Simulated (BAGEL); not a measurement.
# B2H4Cl− (SMILES B[BH2-]Cl): RI-MP2/def2-SVPD (density fitting with qzvpp-jkfit)

What is the energy change on altering one bond length of B2H4Cl− at RI-MP2/def2-SVPD (density fitting with qzvpp-jkfit)? 

Program for the calculation: BAGEL 1.2.2.

2 further runs of the same task are left out: 2 that didn't finish.

### Step 1. Starting point

The species is B2H4Cl− (7 atoms), meant as a singlet with charge -1. SMILES: `B[BH2-]Cl`. The shape is that of a GFN2-xTB optimisation.

Bond lengths: B1–B2 1.668 Å, B2–Cl3 1.942 Å, B1–H4 1.187 Å, B1–H5 1.193 Å, B2–H6 1.214 Å, B2–H7 1.214 Å. Angles: B1–B2–Cl3 113.1°, B1–B2–H6 113.6°, B1–B2–H7 113.5°, Cl3–B2–H6 103.6°, Cl3–B2–H7 103.7°, B2–B1–H4 127.5°, B2–B1–H5 119.9°, H6–B2–H7 108.4°, H4–B1–H5 112.6°.

### Step 2. The energy at RI-MP2/def2-SVPD (density fitting with qzvpp-jkfit)

File input.json:

```json
{ "bagel": [

{
  "title": "molecule",
  "basis": "def2-svpd.json",
  "df_basis": "qzvpp-jkfit",
  "angstrom": true,
  "geometry": [
    { "atom": "B", "xyz": [   -0.832540,   -0.102690,   -0.575030 ] },
    { "atom": "B", "xyz": [    0.541540,    0.210460,    0.317780 ] },
    { "atom": "Cl", "xyz": [    1.136380,   -1.313640,    1.363130 ] },
    { "atom": "H", "xyz": [   -1.443690,   -1.119080,   -0.629330 ] },
    { "atom": "H", "xyz": [   -1.303990,    0.752440,   -1.259920 ] },
    { "atom": "H", "xyz": [    0.393860,    1.085900,    1.146030 ] },
    { "atom": "H", "xyz": [    1.508450,    0.486610,   -0.362670 ] }
  ]
},
{
  "title": "hf",
  "charge": -1
},
{
  "title": "mp2",
  "charge": -1,
  "ncore": 7
}

]}
```

The basis set def2-SVPD is read from a file made from the Basis Set Exchange's data (not shown).

On the command line:

```sh
$ BAGEL_NUM_THREADS=1 BAGEL input.json > input.out
```

Output:

```text
* using 1 threads per process

  ===============================================================
  ===============================================================

  *** Geometry ***

  { "atom" : "B", "xyz" : [     -1.573273,     -0.194056,     -1.086649 ] },
  { "atom" : "B", "xyz" : [      1.023362,      0.397712,      0.600517 ] },
  { "atom" : "Cl", "xyz" : [      2.147447,     -2.482420,      2.575942 ] },
  { "atom" : "H", "xyz" : [     -2.728179,     -2.114755,     -1.189261 ] },
  { "atom" : "H", "xyz" : [     -2.464184,      1.421906,     -2.380904 ] },
  { "atom" : "H", "xyz" : [      0.744288,      2.052054,      2.165683 ] },
  { "atom" : "H", "xyz" : [      2.850557,      0.919560,     -0.685347 ] },

  Number of auxiliary basis functions:      350

  Since a DF basis is specified, we compute 2- and 3-index integrals:
    o Being stored without compression. Storage requirement is 0.027 GB

  Number of basis functions:       99
  Number of electrons      :       31

    * METHOD: MOLECULE                             0.15

  *** RHF ***

  === Nuclear Repulsion ===
    72.3627513993

      * DIIS with orbital gradients will be used.

  === RHF iteration (def2-svpd.json) ===
      0       -510.91736053          0.01433693           0.08
      1       -511.02643910          0.00534433           0.06
      2       -511.03993486          0.00133551           0.06
      3       -511.04102874          0.00025693           0.05
      4       -511.04107417          0.00007540           0.05
      5       -511.04107922          0.00001960           0.05
      6       -511.04107951          0.00000586           0.05
      7       -511.04107954          0.00000127           0.06
      8       -511.04107954          0.00000030           0.05
      9       -511.04107954          0.00000011           0.04
     10       -511.04107954          0.00000004           0.04
     11       -511.04107954          0.00000001           0.04
    * SCF iteration converged.

    * Permanent dipole moment:
           (    0.182216,     0.373659,    -0.013783) a.u.

    * METHOD: HF                                   0.80

  *** RHF ***

  === Nuclear Repulsion ===
    72.3627513993

      * DIIS with orbital gradients will be used.

  === RHF iteration (def2-svpd.json) ===
      0       -511.04107954          0.00000000           0.05
    * SCF iteration converged.

    * Permanent dipole moment:
           (    0.182216,     0.373659,    -0.013783) a.u.

  === DF-MP2 calculation ===

    * freezing 7 orbitals
    * 3-index integral transformation done
    * assembly done

      MP2 correlation energy:   -0.3535564558      0.03

      MP2 total energy:       -511.3946360004

    * METHOD: MP2                                  0.13

  ===============================================================
```

Wall time 2.1 s (1 thread of Intel Xeon Platinum 8375C at 2.90GHz (Ice Lake), shared host); peak memory 0.098 GiB.

### Step 3. The distorted shape, same level

File job.json:

```json
{ "bagel" : [

{
  "title" : "molecule",
  "basis" : "def2-svpd.json",
  "df_basis" : "qzvpp-jkfit",
  "angstrom" : true,
  "geometry" : [
    { "atom" : "B", "xyz" : [   -0.266796,   -1.128854,    0.246844 ] },
    { "atom" : "B", "xyz" : [    1.107284,   -0.815704,    1.139654 ] },
    { "atom" : "Cl", "xyz" : [    1.702124,   -2.339804,    2.185004 ] },
    { "atom" : "H", "xyz" : [   -0.877946,   -2.145244,    0.192544 ] },
    { "atom" : "H", "xyz" : [   -1.303990,    0.752440,   -1.259920 ] },
    { "atom" : "H", "xyz" : [    0.959604,    0.059736,    1.967904 ] },
    { "atom" : "H", "xyz" : [    2.074194,   -0.539554,    0.459204 ] }
  ]
},
{
  "title" : "hf",
  "charge" : -1
},
{
  "title" : "mp2",
  "charge" : -1,
  "ncore" : 7
}

]}
```

The basis set def2-SVPD is read from a file made from the Basis Set Exchange's data (not shown).

On the command line:

```sh
$ BAGEL_NUM_THREADS=1 BAGEL job.json > job.out
```

Output:

```text
* using 1 threads per process

  ===============================================================
  ===============================================================

  *** Geometry ***

  { "atom" : "B", "xyz" : [     -0.504171,     -2.133225,      0.466468 ] },
  { "atom" : "B", "xyz" : [      2.092464,     -1.541457,      2.153634 ] },
  { "atom" : "Cl", "xyz" : [      3.216548,     -4.421589,      4.129059 ] },
  { "atom" : "H", "xyz" : [     -1.659077,     -4.053924,      0.363855 ] },
  { "atom" : "H", "xyz" : [     -2.464184,      1.421906,     -2.380904 ] },
  { "atom" : "H", "xyz" : [      1.813389,      0.112885,      3.718800 ] },
  { "atom" : "H", "xyz" : [      3.919659,     -1.019609,      0.867770 ] },

  Number of auxiliary basis functions:      350

  Since a DF basis is specified, we compute 2- and 3-index integrals:
    o Being stored without compression. Storage requirement is 0.027 GB

  Number of basis functions:       99
  Number of electrons      :       31

    * METHOD: MOLECULE                             0.14

  *** RHF ***

  === Nuclear Repulsion ===
    70.0519955597

      * DIIS with orbital gradients will be used.

  === RHF iteration (def2-svpd.json) ===
      0       -510.77444928          0.01307351           0.04
      1       -510.88202046          0.00578664           0.04
      2       -510.90000304          0.00140381           0.04
      3       -510.90197808          0.00029337           0.04
      4       -510.90208053          0.00008940           0.04
      5       -510.90209181          0.00002578           0.04
      6       -510.90209249          0.00000661           0.04
      7       -510.90209255          0.00000195           0.04
      8       -510.90209255          0.00000049           0.04
      9       -510.90209255          0.00000015           0.04
     10       -510.90209255          0.00000005           0.04
     11       -510.90209255          0.00000002           0.04
     12       -510.90209255          0.00000001           0.04
    * SCF iteration converged.

    * Permanent dipole moment:
           (   -1.032791,     2.016362,    -1.558347) a.u.

    * METHOD: HF                                   0.67

  *** RHF ***

  === Nuclear Repulsion ===
    70.0519955597

      * DIIS with orbital gradients will be used.

  === RHF iteration (def2-svpd.json) ===
      0       -510.90209255          0.00000000           0.04
    * SCF iteration converged.

    * Permanent dipole moment:
           (   -1.032791,     2.016362,    -1.558347) a.u.

  === DF-MP2 calculation ===

    * freezing 7 orbitals
    * 3-index integral transformation done
    * assembly done

      MP2 correlation energy:   -0.3563864188      0.03

      MP2 total energy:       -511.2584789726

    * METHOD: MP2                                  0.13

  ===============================================================
```

Run time: 1.5 s. Hardware: 1 thread of Intel Xeon Platinum 8375C at 2.90GHz (Ice Lake), shared host; peak memory 0.098 GiB.

### Step 4. Outcome

Level: RI-MP2/def2-SVPD (density fitting with qzvpp-jkfit), 7 core orbitals frozen.

| quantity | value |
| --- | --- |
| first shape: total energy | -511.39464 Eh |
| first shape: correlation energy (7 core orbitals frozen) | -353.6 mEh |
| distorted shape: total energy | -511.25848 Eh |
| distorted shape: correlation energy (7 core orbitals frozen) | -356.4 mEh |
| energy change with the B1–H5 bond stretched from 1.193 to 2.624 Å | 3.705 eV |

What this shows: With the B1–H5 bond stretched from 1.193 to 2.624 Å the energy rises by 3.71 eV (357 kJ/mol). The first shape isn't relaxed at this level, so the change isn't measured from a minimum.
